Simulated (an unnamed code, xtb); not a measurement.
**C4H12N+: which of two conformers lies lower**

Structure I: `CC[C@H](C)[NH3+]`, a singlet. Structure II: `CC[C@H](C)[NH3+]`, a singlet. Both are isolated ions in the gas phase, relaxed with PBE0-D3(BJ)/def2-SVP.

I (Å):

```yaml
atoms:
  - { symbol: C, position_ang: [-0.3822, -0.3440, -3.0146] }
  - { symbol: C, position_ang: [-0.7228, -0.5606, -1.5477] }
  - { symbol: C, position_ang: [0.4784, -0.6970, -0.6247] }
  - { symbol: C, position_ang: [0.1319, -0.9293, 0.8295] }
  - { symbol: N, position_ang: [1.3195, 0.5611, -0.7303] }
  - { symbol: H, position_ang: [0.2780, -1.1359, -3.4016] }
  - { symbol: H, position_ang: [-1.2954, -0.3560, -3.6252] }
  - { symbol: H, position_ang: [0.0927, 0.6328, -3.2146] }
  - { symbol: H, position_ang: [-1.3826, 0.2417, -1.1712] }
  - { symbol: H, position_ang: [-1.3012, -1.4907, -1.4347] }
  - { symbol: H, position_ang: [1.1408, -1.4969, -0.9944] }
  - { symbol: H, position_ang: [1.0266, -1.0194, 1.4643] }
  - { symbol: H, position_ang: [-0.4255, -1.8717, 0.9194] }
  - { symbol: H, position_ang: [-0.5116, -0.1283, 1.2270] }
  - { symbol: H, position_ang: [1.5643, 0.7608, -1.7091] }
  - { symbol: H, position_ang: [0.8035, 1.3761, -0.3721] }
  - { symbol: H, position_ang: [2.1913, 0.4887, -0.1916] }
```

II (Å):

```xyz
17

C    -1.7230    0.6061   -0.9126
C    -1.0500   -0.6835   -1.3610
C     0.4723   -0.6463   -1.4417
C     1.1908   -0.2886   -0.1576
N     0.8772    0.3508   -2.5131
H    -2.8134    0.4728   -0.8984
H    -1.5344    1.4571   -1.5905
H    -1.4224    0.9054    0.1018
H    -1.3004   -1.4980   -0.6635
H    -1.4519   -1.0086   -2.3368
H     0.8379   -1.6145   -1.8176
H     0.9172   -1.0159    0.6194
H     2.2848   -0.3320   -0.2718
H     0.9130    0.7098    0.2127
H     0.4767    0.1100   -3.4285
H     0.5404    1.2926   -2.2713
H     1.8976    0.4064   -2.6195
```

Question: Estimate E(II) − E(I) at the level CCSD(T)/def2-SVP + ΔMP2/def2-TZVPP.

Answer: Too close to call at this level: CCSD(T)/def2-SVP + ΔMP2/def2-TZVPP gives E(II) − E(I) = +0.75 kcal/mol.

How the difference moves with the method:

| level | geometry | E(II) − E(I) (kcal/mol) | departure from the last row (kcal/mol) | job, with rough time for the two |
| --- | --- | --- | --- | --- |
| PBE0-D3(BJ)/def2-SVP | PBE0-D3(BJ)/def2-SVP | +0.72 | −0.03 | optimisation, 57 s |
| HF/def2-SVP | PBE0-D3(BJ)/def2-SVP | +0.88 | +0.13 | part of the CCSD(T) run |
| MP2/def2-SVP | PBE0-D3(BJ)/def2-SVP | +0.68 | −0.07 | part of the CCSD(T) run |
| CCSD(T)/def2-SVP | PBE0-D3(BJ)/def2-SVP | +0.68 | −0.07 | single point |
| CCSD(T)/def2-SVP + ΔMP2/def2-TZVPP | PBE0-D3(BJ)/def2-SVP | +0.75 |  | single point, 56 s |

The largest departure from CCSD(T)/def2-SVP + ΔMP2/def2-TZVPP is that of HF/def2-SVP, 0.13 kcal/mol. Levels run at GFN2-xTB geometries aren't shown. The last row adds to CCSD(T) the change of the MP2 difference between the two basis sets, here +0.07 kcal/mol.

With harmonic frequencies from PBE0-D3(BJ)/def2-SVP (ideal gas, rigid rotor, one conformer each, 298.15 K, 1 atm): the zero-point term adds +0.07 kcal/mol; ΔH is +0.82 and ΔG +0.77 kcal/mol.

The correlated steps freeze 5 core orbitals. Codes used: unnamed code; the last row on 2 threads of Intel(R) Xeon(R) Platinum 8488C (Sapphire Rapids) on a shared host.

Cost: 14 timed runs behind this (inputs of 17 atoms), on 2 threads of Intel Xeon Platinum 8488C (Sapphire Rapids). The machines were shared with other jobs. The unnamed code was a development build.
